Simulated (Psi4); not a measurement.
# UBHLYP/def2-SVPD run of AlNH3O (SMILES [NH2][Al][OH])

Aim: the vertical ionisation energy of AlNH3O at UBHLYP/def2-SVPD, from 2 runs. 

The calculation is run with Psi4 1.11.

**1. The structure to begin with**

AlNH3O: 6 atoms, total charge 0, spin state doublet. As SMILES, `[NH2][Al][OH]`. The shape is that of a PBE0-D4/def2-TZVP optimisation. This is one conformer, not always the lowest.

Bond lengths: N1–Al2 1.769 Å, Al2–O3 1.705 Å, N1–H4 1.009 Å, N1–H5 1.006 Å, O3–H6 0.956 Å. Angles: N1–Al2–O3 116.1°, Al2–N1–H4 124.1°, Al2–N1–H5 125.0°, Al2–O3–H6 122.8°, H4–N1–H5 110.9°.

**2. A single-point energy at UBHLYP/def2-SVPD**

Input file job.dat:

```
memory 2200 mb

molecule mol {
  0 2
  N     -0.923900     0.240200    -0.760800
  Al     0.595200     0.601300     0.070700
  O      1.194100    -0.618500     1.101200
  H     -1.434300    -0.623600    -0.657200
  H     -1.394700     0.861600    -1.396800
  H      2.005700    -0.525100     1.596800
  units angstrom
  symmetry c1
  no_reorient
  no_com
}

set {
  reference            uks
  puream               true
  e_convergence        1e-09
  d_convergence        1e-08
  scf_type             pk
  dft_radial_points    99
  dft_spherical_points 590
  maxiter              100
}

result, w = energy('bhhlyp/def2-SVPD', return_wfn=True)
oeprop(w, 'MAYER_INDICES', 'LOWDIN_CHARGES', 'QUADRUPOLE', title='BHHLYP')
print_variables()
```

Launch:

```bash
$ psi4 -i job.dat -o job.out -n 1
```

job.out:

```text
[...]
  Running in c1 symmetry.
[...]
  Nuclear repulsion =   93.731213434316217
[...]
  Multiplicity = 2
[...]
  Nalpha       = 16
  Nbeta        = 15
[...]
    Number of basis functions: 91
[...]
   @UKS iter   1:  -373.65590464686875   -4.72463e-01   1.02769e-02 ADIIS/DIIS
[...]
   @UKS iter  13:  -374.02927923814815   -6.19593e-12   3.98577e-09 DIIS
[...]
   @S^2 Observed:                7.516242287E-01
[...]
    Orbital Energies [Eh]
    ---------------------
    Alpha Occupied:
       1A    -56.973803     2A    -19.671702     3A    -14.776307
       4A     -4.432377     5A     -2.899213     6A     -2.898485
       7A     -2.894883     8A     -1.092360     9A     -0.929762
      10A     -0.581597    11A     -0.546145    12A     -0.485478
      13A     -0.432543    14A     -0.399713    15A     -0.322099
      16A     -0.243396
    Alpha Virtual:
      17A      0.016159    18A      0.029808    19A      0.041599
      20A      0.082981    21A      0.095096    22A      0.105122
      23A      0.119116    24A      0.133813    25A      0.140164
[...]
  @UKS Final Energy:  -374.02927923814815
   => Energetics <=
    Nuclear Repulsion Energy =             93.7312134343162171
    One-Electron Energy =                -703.6137004266165604
    Two-Electron Energy =                 254.0705627180661281
    DFT Exchange-Correlation Energy =     -18.2173549639139623
    Empirical Dispersion Energy =           0.0000000000000000
    VV10 Nonlocal Energy =                  0.0000000000000000
    Total Energy =                       -374.0292792381481490
  UHF NO Occupations:
  HONO-2 :   14  A 1.9998279
  HONO-1 :   15  A 1.9995488
[...]
 Multipole Moments:
 ------------------------------------------------------------------------------------
     Multipole            Electronic (a.u.)      Nuclear  (a.u.)        Total (a.u.)
 ------------------------------------------------------------------------------------
 L = 1.  Multiply by 2.5417464519 to convert [e a0] to [Debye]
 Dipole X            :        -18.8066794           18.8968833            0.0902039
 Dipole Y            :         -7.6884238            8.0562804            0.3678566
 Dipole Z            :         -7.5860141            7.4566703           -0.1293438
 Magnitude           :                                                    0.4002313
 L = 2.  Multiply by 1.3450342976 to convert [e a0^2] to [Debye ang]
 Quadrupole XX       :       -122.6629187          107.1776314          -15.4852872
 Quadrupole XY       :         15.2254610          -14.8901636            0.3352974
[...]
```

It took 27 s on 1 thread of Intel Xeon Platinum 8488C (Sapphire Rapids), shared host; peak memory 1.1 GiB.

**3. The singlet cation: energy and forces at BHLYP/def2-SVPD**

Input file input.json:

```json
{
  "schema_name": "qcschema_input",
  "schema_version": 1,
  "molecule": {
    "schema_name": "qcschema_molecule",
    "schema_version": 2,
    "symbols": ["N", "Al", "O", "H", "H", "H"],
    "geometry": [-1.74591797, 0.45391222, -1.43770364, 1.12476499, 1.13629232, 0.13360364, 2.25652197, -1.16879561, 2.08096641, -2.71043418, -1.17843321, -1.24192801, -2.63560103, 1.62818803, -2.63956945, 3.79022369, -0.99229519, 3.01751468],
    "molecular_charge": 1,
    "molecular_multiplicity": 1,
    "fix_symmetry": "c1"
  },
  "driver": "gradient",
  "model": {
    "method": "bhhlyp",
    "basis": "def2-SVPD"
  },
  "keywords": {
    "reference": "rks",
    "puream": true,
    "e_convergence": 1e-09,
    "d_convergence": 1e-08,
    "scf_type": "pk",
    "dft_radial_points": 99,
    "dft_spherical_points": 590,
    "scf_properties": ["MAYER_INDICES", "WIBERG_LOWDIN_INDICES", "MULLIKEN_CHARGES"]
  }
}
```

Launch:

```bash
$ psi4 --qcschema input.json -n 1 --memory 2200MB
```

stdout, cut to the lines that bear on the results:

```text
[...]
  Running in c1 symmetry.
[...]
  Nuclear repulsion =   93.731213377113235
[...]
  Multiplicity = 1
[...]
  Nalpha       = 15
  Nbeta        = 15
[...]
    Number of basis functions: 91
[...]
   @RKS iter   1:  -373.37825598830545   -1.94814e-01   9.84564e-03 ADIIS/DIIS
[...]
   @RKS iter  11:  -373.73271730473886   -1.91562e-11   8.77435e-09 DIIS
[...]
  @RKS Final Energy:  -373.73271730473886
   => Energetics <=
    Nuclear Repulsion Energy =             93.7312133771132352
    One-Electron Energy =                -695.6782713535824314
    Two-Electron Energy =                 246.2855513628038011
    DFT Exchange-Correlation Energy =     -18.0712106910734640
    Empirical Dispersion Energy =           0.0000000000000000
    VV10 Nonlocal Energy =                  0.0000000000000000
    Total Energy =                       -373.7327173047388555
[...]
 Multipole Moments:
 ------------------------------------------------------------------------------------
     Multipole            Electronic (a.u.)      Nuclear  (a.u.)        Total (a.u.)
 ------------------------------------------------------------------------------------
 L = 1.  Multiply by 2.5417464519 to convert [e a0] to [Debye]
 Dipole X            :          2.7863097           -1.9880953            0.7982145
 Dipole Y            :          2.8760462           -1.1262401            1.7498061
 Dipole Z            :          0.3831819           -0.7510462           -0.3678643
 Magnitude           :                                                    1.9581348
[...]
  Mulliken Charges: (a.u.)
   Center  Symbol    Alpha    Beta     Spin     Total
       1     N     3.41262  3.41262  0.00000  0.17476
       2    AL     5.88973  5.88973  0.00000  1.22054
       3     O     4.28109  4.28109  0.00000 -0.56218
[...]
  -Total Gradient:
     Atom            X                  Y                   Z
    ------   -----------------  -----------------  -----------------
       1       -0.022387730871    -0.033214973457     0.002134912523
       2        0.038651721579     0.060344702646    -0.005232780263
       3       -0.011670866347    -0.041244381709     0.013456432890
       4       -0.004978154924     0.003930151752    -0.005362488806
       5        0.001677346415     0.000540677617     0.000844444488
       6       -0.001273330183     0.009645777092    -0.005828809565
[...]
```

The result, in JSON:

```text
{
 "driver": "gradient",
 "model": {
  "method": "bhhlyp",
  "basis": "def2-SVPD"
 },
 "success": true,
 "return_result": [-0.02238773087128801, -0.033214973457047464, 0.0021349125225743754, 0.03865172157941778, 0.060344702645839826, -0.005232780262853027, -0.011670866346921022, -0.041244381709263034, 0.013456432890198204, -0.004978154924426659, 0.003930151752223415, -0.005362488805544201, 0.0016773464146103145, 0.0005406776165524374, 0.0008444444875780333, -0.001273330183182153, 0.00964577709160136, -0.005828809564575807],
 "properties": {
  "calcinfo_nbasis": 91,
  "calcinfo_nmo": 91,
  "calcinfo_nalpha": 15,
  "calcinfo_nbeta": 15,
  "calcinfo_natom": 6,
  "nuclear_repulsion_energy": 93.73121337711324,
  "return_energy": -373.73271730473886,
  "return_gradient": [-0.02238773087128801, -0.033214973457047464, 0.0021349125225743754, 0.03865172157941778, 0.060344702645839826, -0.005232780262853027, -0.011670866346921022, -0.041244381709263034, 0.013456432890198204, -0.004978154924426659, 0.003930151752223415, -0.005362488805544201, 0.0016773464146103145, 0.0005406776165524374, 0.0008444444875780333, -0.001273330183182153, 0.00964577709160136, -0.005828809564575807],
  "scf_one_electron_energy": -695.6782713535824,
  "scf_two_electron_energy": 246.2855513628038,
  "scf_xc_energy": -18.071210691073464,
  "scf_dipole_moment": [0.7982144794491508, 1.7498061228881856, -0.3678643344376513],
  "scf_total_energy": -373.73271730473886,
  "scf_total_gradient": [-0.02238773087128801, -0.033214973457047464, 0.0021349125225743754, 0.03865172157941778, 0.060344702645839826, -0.005232780262853027, -0.011670866346921022, -0.041244381709263034, 0.013456432890198204, -0.004978154924426659, 0.003930151752223415, -0.005362488805544201, 0.0016773464146103145, 0.0005406776165524374, 0.0008444444875780333, -0.001273330183182153, 0.00964577709160136, -0.005828809564575807],
  "scf_iterations": 11
 }
}
```

Run time: 23 s. Hardware: 1 thread of Intel Xeon Platinum 8488C (Sapphire Rapids), shared host; peak memory 1.1 GiB.

**4. What came out**

At UBHLYP/def2-SVPD:

| quantity | value |
| --- | --- |
| doublet AlNH3O: total energy | -374.02928 Eh |
| doublet AlNH3O: dipole moment | 1.02 D |
| doublet AlNH3O: HOMO energy (highest over α and β) | -6.62 eV |
| doublet AlNH3O: LUMO energy (lowest over α and β) | -1.69 eV |
| doublet AlNH3O: ⟨S²⟩ | 0.752 |
| singlet cation: total energy | -373.73272 Eh |
| singlet cation: HOMO energy | -14.62 eV |
| singlet cation: LUMO energy | -9.42 eV |
| singlet cation: HOMO–LUMO gap | 5.21 eV |
| singlet cation: largest force on an atom | 3.695 eV/Å |
| vertical ionisation energy (to the singlet cation) | 8.070 eV |

The vertical ionisation energy comes to 8.07 eV (186 kcal/mol).
